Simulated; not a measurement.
Input (CCSD(T,core; 1s of Na to Cl frozen)/cc-pwCVTZ):
A basis named .json is the Basis Set Exchange file of that set.

Input:
```yaml
crystal:
  periodic: [false, false, false]
  atoms:
    - {symbol: C, position_ang: [0.01118773, 0.75889942, -0.01238914]}
    - {symbol: C, position_ang: [1.30488840, 1.02329449, 0.00343307]}
    - {symbol: Cl, position_ang: [-0.63700773, -0.85323169, 0.00417952]}
    - {symbol: H, position_ang: [-0.75905041, 1.51625302, -0.03695357]}
    - {symbol: H, position_ang: [2.05291747, 0.24314247, 0.02802818]}
    - {symbol: H, position_ang: [1.63880765, 2.05237986, -0.00839007]}
basis:
  gaussian:
    orbitals: cc-pwCVTZ.json
magnetization: {spin_polarized: false}
correlation: {method: ccsd_t, frozen_orbitals: {C: 0, Cl: 1, H: 0}}
```

Output:

```
Functional definition: HF
integrals: 0.67 GiB planned
1090 factors; integrals over basis functions are off by at most 8.6e-4 eV
mean field: 0.57 GiB planned
mean field evaluation 1: about -14611.0001 eV, gradient 2.4e1 eV
mean field evaluation 2: about -14611.0023 eV, gradient 2.4e1 eV
mean field evaluation 4: about -14612.5679 eV, gradient 2.8e0 eV
mean field evaluation 8: about -14612.6045 eV, gradient 7.3e-4 eV
mean field evaluation 16: about -14612.6032 eV, gradient 3.0e-1 eV
mean field -14612.60446263 eV, -537.0033092224 hartree, gradient 3.3e-6 eV, S^2 0.000000; 0 other end points of the search recorded, 0 dependent functions left out
1 core orbitals not correlated
reference -14612.60446263 eV, -537.0033092224 hartree; 15, 15 occupied and 171, 171 virtual orbitals, 1090 factors
second order -24.23128204 eV of doubles, -0.00000000 eV of singles
coupled cluster: 1.53 GiB planned
cycle   1  -24.61298791 eV  change   -3.8e-1 eV  update   8.1e-2
cycle   2  -25.03312145 eV  change   -4.2e-1 eV  update   2.5e-2
cycle   3  -25.11160482 eV  change   -7.8e-2 eV  update   1.2e-2
cycle   4  -25.10361192 eV  change    8.0e-3 eV  update   3.1e-3
cycle   5  -25.10393418 eV  change   -3.2e-4 eV  update   1.3e-3
cycle   6  -25.10466520 eV  change   -7.3e-4 eV  update   2.6e-4
cycle   7  -25.10465307 eV  change    1.2e-5 eV  update   1.2e-4
cycle   8  -25.10459560 eV  change    5.7e-5 eV  update   3.9e-5
cycle   9  -25.10460207 eV  change   -6.5e-6 eV  update   1.8e-5
perturbative correction -0.79147392 eV, -0.0290861300 hartree
Total energy: -14638.50053861 eV, -537.9549724620 hartree
```
